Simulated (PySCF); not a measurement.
One ligand Y is varied and pulled off as a radical: Ti(OCH3)3–Y. Gas-phase values, no solvent. One relaxed conformer stands for each flexible species; it need not be the lowest. Multiplicities are imposed; where one is given, others were not computed. Strings in code marks are SMILES.

Method: PySCF with TPSSh-D3(BJ)/def2-TZVP // TPSS-D3(BJ)/def2-SVP. 

```tsv
species	highest occupied spin orbital (eV)
Y = SH ([Ti(OCH3)3(SH)])	–
free radical CH3 (`[CH3]`)	-6.06
free radical N(CH3)2	(withheld)
free radical SH (`[SH]`)	-6.75
```

Complete the blanks.


- free radical N(CH3)2, highest occupied spin orbital (eV): -6.41
